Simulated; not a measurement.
Atom: arsenic atom, As (charge 0, quartet).

Basis-set convergence of Hartree-Fock and MP2 correlation energies (hartree) with the program. Cores are frozen in the correlated levels unless marked. Open shells are spin-unrestricted. Spin-orbit coupling is left out. Frozen are the shells of the preceding noble gas and the d and f shells that filled before the atom's block. Non-relativistic.

```csv
basis,functions,E(HF),"E(corr, MP2)"
def2-SVPD,38,-2233.91724,-0.05842
def2-TZVPPD,54,-2234.19450,-0.07183
def2-QZVPPD,95,-2234.23915,-0.07711
```

Extrapolating the two largest sets (X = 3 and 4) as X^-3: E(corr) = (64·(-0.07711) - 27·(-0.07183))/37 = -0.0810 Eh, an estimate of the basis-set limit. The largest set recovers 95.2 % of it, the smallest 72.2 %.
